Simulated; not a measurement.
Job for the program: U-CCSD(T)/cc-pVTZ on CH3F (SMILES CF), a point of a bond scan (R = 1.667 Å).

Input:
```yaml
crystal:
  periodic: [false, false, false]
  atoms:
    - {symbol: C, position_ang: [-0.62647795, 0.09105665, 0.06073865]}
    - {symbol: F, position_ang: [1.01575841, -0.14763737, -0.09848039]}
    - {symbol: H, position_ang: [-0.90565264, -0.06687285, 1.10338236]}
    - {symbol: H, position_ang: [-0.86462950, 1.11200549, -0.24081309]}
    - {symbol: H, position_ang: [-1.14932132, -0.62077725, -0.57950621]}
basis:
  gaussian:
    orbitals: cc-pVTZ
correlation: {method: ccsd_t, electrons: outside_noble_gas}
scf: {omitted_lower_state_checks: [cluster_reference]}
magnetization: {spin_polarized: true, initial_magnetization: 0}
```

Output:

```
Functional definition: HF
[...]
these checks for a lower state are left out or cut short: cluster_reference
integrals: 0.18 GiB planned
586 factors; integrals over basis functions are off by at most 9.6e-4 eV
mean field: 0.19 GiB planned
mean field evaluation 1: about -3782.4691 eV, gradient 1.8e1 eV
mean field evaluation 2: about -3782.4694 eV, gradient 1.8e1 eV
mean field evaluation 4: about -3783.7639 eV, gradient 1.6e0 eV
mean field evaluation 8: about -3783.7811 eV, gradient 8.4e-4 eV
mean field -3783.78110766 eV, -139.0513909677 hartree, gradient 3.7e-6 eV, S^2 0.000000; 0 other end points of the search recorded, 0 dependent functions left out
2 core orbitals not correlated
reference -3783.78110766 eV, -139.0513909677 hartree; 7, 7 occupied and 93, 93 virtual orbitals, 586 factors
second order -12.05265905 eV of doubles, -0.00000000 eV of singles
coupled cluster: 0.50 GiB planned
cycle   1  -12.07153863 eV  change   -1.9e-2 eV  update   8.2e-2
cycle   2  -12.37709063 eV  change   -3.1e-1 eV  update   2.7e-2
cycle   3  -12.47015096 eV  change   -9.3e-2 eV  update   1.4e-2
cycle   4  -12.46208796 eV  change    8.1e-3 eV  update   3.4e-3
cycle   5  -12.46219236 eV  change   -1.0e-4 eV  update   1.5e-3
cycle   6  -12.46261095 eV  change   -4.2e-4 eV  update   4.3e-4
cycle   7  -12.46245763 eV  change    1.5e-4 eV  update   1.4e-4
cycle   8  -12.46246313 eV  change   -5.5e-6 eV  update   3.8e-5
cycle   9  -12.46246979 eV  change   -6.7e-6 eV  update   1.2e-5
perturbative correction -0.42103869 eV, -0.0154728864 hartree
Total energy: -3796.66461614 eV, -139.5248511715 hartree
Checks for a lower state left out: cluster_reference
```

The run converged.

Cost: about 16 core-seconds (a rough figure).
